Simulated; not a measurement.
Compare A (`CC(O)C#N`) with its isomer B (`COC=C=N`).

Isolated molecules relaxed with PBE0-D4/def2-TZVP; ΔE leaves out vibrations. CCSD(T)/CBS adds triple-zeta CCSD(T) − MP2 to the extrapolated MP2 energy (def2 sets, frozen cores). DFT in def2-TZVPP. B3LYP here is the variant with VWN-RPA as its local correlation; programs differ in this. One conformer a species, not always the lowest.

**Question.** Which is lower in electronic energy at CCSD(T)/CBS, and by how much? (Best estimate.)

**Answer.** Computed: A, by 43.5 kcal/mol.

**Question.** Give E(B) − E(A) in kcal/mol with PBE-D4, r2SCAN-D4, B3LYP-D4, CCSD/def2-TZVPP, CCSD(T)/def2-SVP, ωB97M-V, PBE0-D4. (Best estimate.)

**Answer.** The program gave: PBE-D4 34.0, r2SCAN-D4 36.7, B3LYP-D4 36.4, CCSD/def2-TZVPP 44.7, CCSD(T)/def2-SVP 44.4, ωB97M-V 40.7, PBE0-D4 37.2. None reverses the order clearly.

**Question.** Does the order hold for the free energy at 298.15 K (harmonic terms from PBE0-D4)? (Best estimate.)

**Answer.** Computed: Yes: G(B) − G(A) = +42.3 kcal/mol, for one conformer each.

Largest T1 diagnostic: 0.014.

At CCSD(T), def2-SVP lies +0.9 kcal/mol from the extrapolated value and def2-TZVPP +0.5 kcal/mol. From BLYP to BHLYP (50 % exact exchange), in def2-TZVPP and without D4, E(B) − E(A) moves by +6.0 kcal/mol.

Wall times of runs on species here (10 atoms): PBE-D4/def2-TZVPP single point (2 runs), 1.2 to 3.3 s each; r2SCAN-D4/def2-TZVPP single point (2 runs), 1.9 to 6.5 s each; wB97M-V/def2-TZVPP single point (2 runs), 4.6 to 14 s each; PBE0-D4/def2-TZVP vibrational analysis (2 runs), 66 s to 3 min each. They ran on 2 threads of AMD EPYC 9B45 or Arm Neoverse V1. The hosts were shared, and the program was a development build.
